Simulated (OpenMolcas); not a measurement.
**C2H4N (SMILES C=C[NH]): UOLYP/STO-3G (RICD fitting, PCM ethanol)**

Wanted: a structure relaxation of C2H4N. 

The calculation is run with OpenMolcas 26.06.

### 1 The structure to begin with

C2H4N has 7 atoms, charge 0, and is taken as a doublet. SMILES: `C=C[NH]`. The shape was changed from the relaxed one by the stated rule. The run starts from this shape.

Bond lengths: C1–C2 1.437 Å, C2–N3 1.330 Å, C1–H4 1.109 Å, C1–H5 1.003 Å, C2–H6 1.073 Å, N3–H7 1.032 Å. Angles: C1–C2–N3 118.5°, C1–C2–H6 116.1°, N3–C2–H6 124.9°, C2–C1–H4 118.9°, C2–C1–H5 120.5°, C2–N3–H7 113.4°, H4–C1–H5 120.5°.

### 2 A structure relaxation at UOLYP/STO-3G (RICD fitting, PCM ethanol)

mol.inp

```
&GATEWAY
  Coord
  7
  angstrom
  C       -0.937054       0.358982      -0.421786
  C        0.319219       0.127485       0.236136
  N        0.812495      -1.107528       0.246036
  H       -1.501013      -0.509061      -0.820590
  H       -1.330701       1.281254      -0.456717
  H        0.844888       1.000404       0.571566
  H        1.734086      -1.177732       0.705390
  Basis = STO-3G
  Group = NoSym
  RICD
  aCD
  RF-Input
  PCM-Model
  Solvent=ethanol
  End of RF-Input
>>> EXPORT MOLCAS_MAXITER=60
>>> Do While

&SEWARD

&SCF
  UHF
  Spin = 2
  KSDFT = OLYP
  PrOrbitals = 0

&SLAPAF
  Thrshld = 0.0 0.0001
>>> EndDo
```

Run with:

```
export MOLCAS_MEM=300
pymolcas mol.inp > mol.log
```

What it wrote:

```text
--- Start Module: gateway ---

                                              &GATEWAY

                       available to each process: 300 MB of memory, 1 thread

++    Symmetry information:
      ---------------------

                    Character Table for C1

                             E
                    a        1  x, y, xy, Rz, z, xz, Ry, yz, Rx, I
--

++    Basis set information:
      ----------------------

      Basis set label: C.STO-3G.........

      Electronic valence basis set:
      ------------------
      Associated Effective Charge   6.000000 au
      Associated Actual Charge      6.000000 au
      Nuclear Model: Point charge

      Shell  nPrim  nBasis  Cartesian Spherical Contaminant
         s       6       2        X
         p       3       1        X

      Basis set label: N.STO-3G.........

      Electronic valence basis set:
      ------------------
      Associated Effective Charge   7.000000 au
      Associated Actual Charge      7.000000 au
      Nuclear Model: Point charge

      Shell  nPrim  nBasis  Cartesian Spherical Contaminant
         s       6       2        X
         p       3       1        X

      Basis set label: H.STO-3G.........

      Electronic valence basis set:
      ------------------
      Associated Effective Charge   1.000000 au
      Associated Actual Charge      1.000000 au
      Nuclear Model: Point charge

      Shell  nPrim  nBasis  Cartesian Spherical Contaminant
         s       3       1        X
--

++    Molecular structure info:
      -------------------------

                    ************************************************
                    **** Cartesian Coordinates / bohr, angstrom ****
                    ************************************************

[... 203 lines left out ...]
                               UHF OLYP       iterations: Energy and convergence statistics
[... 90 lines left out ...]
      Dipole Moment (debye):
[... 116 lines left out ...]
  force constant weighted redundant internal coordinates.
[... 149 lines left out ...]
       +  Value      Threshold Converged? +  Value      Threshold Converged? +
[... 138 lines left out ...]
Iter      Energy       Change     Norm      Max    Element    Max     Element     Final Energy Update Update   Index
[... 89 lines left out ...]
 Convergence not reached yet!
[... 145 lines left out ...]
       +  Value      Threshold Converged? +  Value      Threshold Converged? +
[... 140 lines left out ...]
Iter      Energy       Change     Norm      Max    Element    Max     Element     Final Energy Update Update   Index
[... 90 lines left out ...]
 Convergence not reached yet!
[... 142 lines left out ...]
       +  Value      Threshold Converged? +  Value      Threshold Converged? +
[... 140 lines left out ...]
Iter      Energy       Change     Norm      Max    Element    Max     Element     Final Energy Update Update   Index
[... 90 lines left out ...]
 Geometry is converged in  15 iterations to a Minimum Structure
[... 143 lines left out ...]
      Nuclear repulsion energy =   62.73762573
[... 91 lines left out ...]
 *                                                       Final Results                                                       *
[... 27 lines left out ...]
      Charge           -0.1335                 -0.0321                 -0.2674                  0.0896                  0.0897                  0.0915

                            H7
                     alpha        beta
      Total        0.4035      0.4342
      Total              0.8377

      Charge            0.1623

      Total electronic charge=   23.000000

      Total            charge=   -0.000000
--

++    Molecular orbitals:
      -------------------

      Title: Natural orbitals

      Molecular orbitals for symmetry species 1: a

          Orbital            1         2         3         4         5         6         7         8         9        10
          Energy          -13.7803   -9.7531   -9.7244   -0.3035   -0.3923   -0.4399   -0.3847   -0.4599   -0.4168   -0.5347
          Occ. No.          2.0000    2.0000    2.0000    2.0000    2.0000    1.9998    1.9998    1.9997    1.9997    1.9996

[... 18 lines of this table left out ...]
       19 H7     1s        -0.0106   -0.0011   -0.0001    0.1300    0.0963    0.0921   -0.0322    0.4457   -0.0945    0.2418

          Orbital           11        12        13        14        15        16        17        18        19
          Energy           -0.2206   -0.0744    0.1036    0.3629    0.3777    0.3485    0.5324    0.4942    0.4428
          Occ. No.          1.9894    1.0000    0.0106    0.0004    0.0003    0.0003    0.0002    0.0002    0.0000

[... 18 lines of this table left out ...]
       19 H7     1s         0.0007    0.0000   -0.0007    0.5072    0.0100    0.9803    0.1361   -0.2038    0.0121
--

++    Molecular properties:
      ---------------------

      Charge (e):
                      =   -0.0000
      Dipole Moment (debye):
      Origin of the operator (angstrom)=    0.0875   -0.2645    0.0180
                   X=  3.8524E-01               Y=  1.7953E+00               Z=  4.6069E-01           Total=  1.8931E+00
      Quadrupole Moment (debye*angstrom):
      Origin of the operator (angstrom)=    0.0875   -0.2645    0.0180
                  XX= -1.4382E+01              XY=  4.4411E-02              XZ=  1.7995E+00              YY= -1.8516E+01
                  YZ= -5.9859E-02              ZZ= -1.7056E+01
      In traceless form (debye*angstrom)
                  XX=  3.4042E+00              XY=  6.6617E-02              XZ=  2.6992E+00              YY= -2.7971E+00
                  YZ= -8.9788E-02              ZZ= -6.0712E-01
--

--- Stop Module: last_energy /rc=_RC_ALL_IS_WELL_ ---
--- Module last_energy spent 1 second ---

>>> END DO

.##################.
.# Happy landing! #.
.##################.

    Timing: Wall=57.70 User=50.16 System=7.39
```

It took 59 s on 1 thread of Arm Neoverse V1, shared host.

Steps, from the record of the run:

| step | energy from the first frame kept (eV) | largest force (eV/Å) |
| --- | --- | --- |
| 0 | 0.0000 | 5.5662 |
| 1 | -0.4958 | 1.5544 |
| 2 | -0.5717 | 0.8283 |
| 3 | -0.5714 | 0.3742 |
| 4 | -0.5813 | 0.1899 |
| 5 | -0.5806 | 0.1705 |
| 6 | -0.5824 | 0.0601 |
| 7 | -0.5818 | 0.0586 |
| 8 | -0.5825 | 0.0557 |
| 9 | -0.5825 | 0.0545 |
| 10 | -0.5825 | 0.0531 |
| 11 | -0.5825 | 0.0561 |
| 12 | -0.5825 | 0.0543 |
| 13 | -0.5825 | 0.0538 |
| 14 | -0.5825 | 0.0543 |

After the run. Bond lengths: C1–C2 1.407 Å, C2–N3 1.398 Å, C1–H4 1.108 Å, C1–H5 1.107 Å, C2–H6 1.121 Å, N3–H7 1.100 Å. Angles: C1–C2–N3 120.3°, C1–C2–H6 117.4°, N3–C2–H6 122.3°, C2–C1–H4 121.4°, C2–C1–H5 121.2°, C2–N3–H7 103.1°, H4–C1–H5 117.4°.

### 3 Outcome

At UOLYP/STO-3G (RICD fitting, PCM ethanol):

```
                          quantity          value
           total energy at the end  -131.60935 Eh
                     dipole moment         1.89 D
HOMO energy (highest over α and β)       -3.04 eV
 LUMO energy (lowest over α and β)       -1.00 eV
                              ⟨S²⟩          0.774
```

**Reading.** At the final geometry: Bond lengths: C1–C2 1.407 Å, C2–N3 1.398 Å, C1–H4 1.108 Å, C1–H5 1.107 Å, C2–H6 1.121 Å, N3–H7 1.100 Å. Angles: C1–C2–N3 120.3°, C1–C2–H6 117.4°, N3–C2–H6 122.3°, C2–C1–H4 121.4°, C2–C1–H5 121.2°, C2–N3–H7 103.1°, H4–C1–H5 117.4°. The optimisation took 14 steps and changed the energy by -0.583 eV. Mulliken charges run from -0.27 on N3 to +0.16 on H7.
